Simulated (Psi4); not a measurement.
# C2H4Si (Si(CCH)H3) at B3LYP/6-31G(d) (spherical functions)

Aim: the vertical electron affinity of C2H4Si (Si(CCH)H3) at B3LYP/6-31G* (spherical functions), from 2 runs. 

Program for the calculation: Psi4 1.11.

1 further run of the same task is left out (set aside as unsound or not needed).

## (1) The structure to begin with

C2H4Si has 7 atoms, charge 0, and is taken as a singlet. As SMILES, `[H][Si]([H])([H])C#C`. The shape is that of a GFN2-xTB optimisation.

Bond lengths: Si1–C2 1.848 Å, C2–C3 1.202 Å, C3–H4 1.052 Å, Si1–H5 1.465 Å, Si1–H6 1.464 Å, Si1–H7 1.465 Å. Angles: Si1–C2–C3 179.3°, C2–Si1–H5 108.0°, C2–Si1–H6 108.2°, C2–Si1–H7 108.1°, C2–C3–H4 179.9°, H5–Si1–H6 110.8°, H5–Si1–H7 110.8°, H6–Si1–H7 110.8°.

## (2) Energy and gradient at B3LYP/6-31G(d) (spherical functions)

job.json

```json
{
  "schema_name": "qcschema_input",
  "schema_version": 1,
  "molecule": {
    "schema_name": "qcschema_molecule",
    "schema_version": 2,
    "symbols": ["Si", "C", "C", "H", "H", "H", "H"],
    "geometry": [-0.00247554, 0.00582036, -2.06178569, -0.01691305, 0.00257003, 1.4310518, 0.0, -0.0089951, 3.70267268, 0.01181079, -0.01757445, 5.69145824, 2.63395696, 0.01436192, -2.90571848, -1.32050282, 2.27993567, -2.92760151, -1.30585744, -2.27613732, -2.93009595],
    "molecular_charge": 0,
    "molecular_multiplicity": 1,
    "fix_symmetry": "c1"
  },
  "driver": "gradient",
  "model": {
    "method": "b3lyp",
    "basis": "6-31G*"
  },
  "keywords": {
    "puream": true,
    "e_convergence": 1e-09,
    "d_convergence": 1e-08,
    "scf_type": "pk",
    "dft_radial_points": 99,
    "dft_spherical_points": 590
  }
}
```

Launch:

```console
$ psi4 --qcschema job.json -n 1 --memory 1600MB
```

stdout:

```text
[...]
                   'protocols': {'error_correction': {'default_policy': True, 'policies': None},
                                 'native_files': 'none',
[...]
  Running in c1 symmetry.
[...]
  Nuclear repulsion =   82.929912510301094
[...]
  Multiplicity = 1
[...]
  Nalpha       = 15
  Nbeta        = 15
[...]
    Number of basis functions: 54
[...]
   @RKS iter   1:  -367.86791384712421   -4.82674e-01   9.49137e-03 ADIIS/DIIS
[...]
   @RKS iter  10:  -368.03442161141550   -5.68434e-14   1.66181e-09 DIIS
[...]
    Orbital Energies [Eh]
    ---------------------
    Doubly Occupied:
       1A    -66.125335     2A    -10.184006     3A    -10.168968
       4A     -5.288911     5A     -3.647186     6A     -3.646245
       7A     -3.646243     8A     -0.742961     9A     -0.582088
      10A     -0.527260    11A     -0.397408    12A     -0.367223
      13A     -0.367194    14A     -0.280831    15A     -0.280787
[...]
  @RKS Final Energy:  -368.03442161141550
   => Energetics <=
    Nuclear Repulsion Energy =             82.9299125103010937
    One-Electron Energy =                -670.2392796037788685
    Two-Electron Energy =                 246.0986444907105692
    DFT Exchange-Correlation Energy =     -26.8236990086482407
    Empirical Dispersion Energy =           0.0000000000000000
    VV10 Nonlocal Energy =                  0.0000000000000000
    Total Energy =                       -368.0344216114154960
[...]
 Multipole Moments:
 ------------------------------------------------------------------------------------
     Multipole            Electronic (a.u.)      Nuclear  (a.u.)        Total (a.u.)
 ------------------------------------------------------------------------------------
 L = 1.  Multiply by 2.5417464519 to convert [e a0] to [Debye]
 Dipole X            :         -0.0147750            0.0186028            0.0038278
 Dipole Y            :          0.0013023           -0.0027185           -0.0014162
 Dipole Z            :          1.6491693           -1.5771907            0.0719786
 Magnitude           :                                                    0.0720942
[...]
  -Total Gradient:
     Atom            X                  Y                   Z
    ------   -----------------  -----------------  -----------------
       1        0.000062478413     0.000032442756    -0.020638190936
       2       -0.000137456550    -0.000009723222     0.031383752598
       3        0.000018652568     0.000015304698    -0.012619181483
       4       -0.000013518916     0.000038067346    -0.012364460112
       5       -0.006310424823    -0.000035645028     0.004722136032
       6        0.003216638148    -0.005592423357     0.004762718777
       7        0.003163968097     0.005551434808     0.004752582289
[...]
```

The result, in JSON:

```text
{
 "driver": "gradient",
 "model": {
  "method": "b3lyp",
  "basis": "6-31G*"
 },
 "success": true,
 "return_result": [6.247841285781016e-05, 3.2442755606136944e-05, -0.02063819093556985, -0.0001374565500661699, -9.723221984202397e-06, 0.031383752597992975, 1.8652568083869954e-05, 1.5304698200089596e-05, -0.012619181483354946, -1.351891566349025e-05, 3.806734633604006e-05, -0.012364460112496561, -0.006310424823130073, -3.5645027846580024e-05, 0.004722136031792938, 0.0032166381483750422, -0.005592423356871504, 0.004762718776909057, 0.003163968097214656, 0.005551434808189232, 0.004752582288998684],
 "properties": {
  "calcinfo_nbasis": 54,
  "calcinfo_nmo": 54,
  "calcinfo_nalpha": 15,
  "calcinfo_nbeta": 15,
  "calcinfo_natom": 7,
  "nuclear_repulsion_energy": 82.9299125103011,
  "return_energy": -368.0344216114155,
  "return_gradient": [6.247841285781016e-05, 3.2442755606136944e-05, -0.02063819093556985, -0.0001374565500661699, -9.723221984202397e-06, 0.031383752597992975, 1.8652568083869954e-05, 1.5304698200089596e-05, -0.012619181483354946, -1.351891566349025e-05, 3.806734633604006e-05, -0.012364460112496561, -0.006310424823130073, -3.5645027846580024e-05, 0.004722136031792938, 0.0032166381483750422, -0.005592423356871504, 0.004762718776909057, 0.003163968097214656, 0.005551434808189232, 0.004752582288998684],
  "scf_one_electron_energy": -670.2392796037789,
  "scf_two_electron_energy": 246.09864449071057,
  "scf_xc_energy": -26.82369900864824,
  "scf_dipole_moment": [0.0038277918406213474, -0.001416169716238605, 0.07197857795761076],
  "scf_total_energy": -368.0344216114155,
  "scf_total_gradient": [6.247841285781016e-05, 3.2442755606136944e-05, -0.02063819093556985, -0.0001374565500661699, -9.723221984202397e-06, 0.031383752597992975, 1.8652568083869954e-05, 1.5304698200089596e-05, -0.012619181483354946, -1.351891566349025e-05, 3.806734633604006e-05, -0.012364460112496561, -0.006310424823130073, -3.5645027846580024e-05, 0.004722136031792938, 0.0032166381483750422, -0.005592423356871504, 0.004762718776909057, 0.003163968097214656, 0.005551434808189232, 0.004752582288998684],
  "scf_iterations": 10
 }
}
```

Run time: 7.5 s. Hardware: 1 thread of Intel Xeon 6975P-C (Granite Rapids), shared host; peak memory 0.77 GiB.

## (3) The doublet anion: a single-point energy at UB3LYP/6-31G(d) (spherical functions)

job.inp

```
memory 1600 MB

molecule molecule1 {
  -1 2
  Si    -0.001310     0.003080    -1.091050
  C     -0.008950     0.001360     0.757280
  C      0.000000    -0.004760     1.959370
  H      0.006250    -0.009300     3.011790
  H      1.393830     0.007600    -1.537640
  H     -0.698780     1.206490    -1.549220
  H     -0.691030    -1.204480    -1.550540
  units angstrom
  symmetry c1
  no_reorient
  no_com
}

set reference uks
set puream true
set e_convergence 1e-09
set d_convergence 1e-08
set scf_type pk
set dft_radial_points 99
set dft_spherical_points 590
set maxiter 200

E, wfn = energy("b3lyp/6-31G*", return_wfn=True)
oeprop(wfn, "WIBERG_LOWDIN_INDICES", "LOWDIN_CHARGES", "MULLIKEN_CHARGES", title="B3LYP")
```

Launch:

```console
$ psi4 -n 1 job.inp job.out
```

job.out (excerpt; [...] marks lines left out):

```text
[...]
  Running in c1 symmetry.
[...]
  Nuclear repulsion =   82.929912490938520
[...]
  Multiplicity = 2
[...]
  Nalpha       = 16
  Nbeta        = 15
[...]
    Number of basis functions: 54
[...]
   @UKS iter   1:  -367.53555222172713   -1.50312e-01   1.41863e-02 DIIS/ADIIS
[...]
   @UKS iter  28:  -367.93738577105614   -1.92699e-11   5.61288e-09 DIIS
[...]
   @S^2 Observed:                7.534364946E-01
[...]
  @UKS Final Energy:  -367.93738577105614
   => Energetics <=
    Nuclear Repulsion Energy =             82.9299124909385199
    One-Electron Energy =                -677.0507067383680351
    Two-Electron Energy =                 253.2245225488897802
    DFT Exchange-Correlation Energy =     -27.0411140725163150
    Empirical Dispersion Energy =           0.0000000000000000
    VV10 Nonlocal Energy =                  0.0000000000000000
    Total Energy =                       -367.9373857710560856
[...]
 Multipole Moments:
 ------------------------------------------------------------------------------------
     Multipole            Electronic (a.u.)      Nuclear  (a.u.)        Total (a.u.)
 ------------------------------------------------------------------------------------
 L = 1.  Multiply by 2.5417464519 to convert [e a0] to [Debye]
 Dipole X            :         -0.0485526           -0.1167284           -0.1652810
 Dipole Y            :         -0.0578253            0.0435204           -0.0143050
 Dipole Z            :          0.9214173           -1.1346105           -0.2131931
 Magnitude           :                                                    0.2701365
[...]
  Mulliken Charges: (a.u.)
   Center  Symbol    Alpha    Beta     Spin     Total
       1    SI     7.28180  6.87846  0.40335 -0.16026
       2     C     3.11776  3.03950  0.07826 -0.15727
       3     C     3.38545  2.94990  0.43555 -0.33535
       4     H     0.46217  0.49354 -0.03137  0.04428
       5     H     0.54200  0.56197 -0.01997 -0.10397
       6     H     0.60301  0.53929  0.06372 -0.14230
       7     H     0.60780  0.53734  0.07046 -0.14514
   Total alpha = 16.00000, Total beta = 15.00000, Total charge = -1.00000
  Lowdin Charges: (a.u.)
[...]
```

Wall time 20 s (1 thread of Intel Xeon 6975P-C (Granite Rapids), shared host); peak memory 0.78 GiB.

## (4) Results

Level: B3LYP/6-31G* (spherical functions).

| quantity | value |
| --- | --- |
| singlet C2H4Si: total energy | -368.03442 Eh |
| singlet C2H4Si: dipole moment | 0.18 D |
| singlet C2H4Si: HOMO energy | -7.64 eV |
| singlet C2H4Si: LUMO energy | 0.39 eV |
| singlet C2H4Si: HOMO–LUMO gap | 8.04 eV |
| singlet C2H4Si: largest force on an atom | 1.614 eV/Å |
| doublet anion: total energy | -367.93739 Eh |
| doublet anion: HOMO energy (highest over α and β) | 4.85 eV |
| doublet anion: LUMO energy (lowest over α and β) | 6.16 eV |
| doublet anion: ⟨S²⟩ | 0.753 |
| vertical electron affinity (to the doublet anion) | -2.640 eV |

The anion lies 2.64 eV (255 kJ/mol) above the neutral: the electron isn't bound at this level, and such a value depends on the basis. Without diffuse functions anions come out too high. The largest force (singlet C2H4Si) is 1.61 eV/Å: the shape isn't a stationary point for this species at this level. Mulliken charges (doublet anion) run from -0.34 on C3 to +0.04 on H4. The HOMO (doublet anion) lies at positive energy, 4.85 eV; only total energies tell whether the electron is bound.
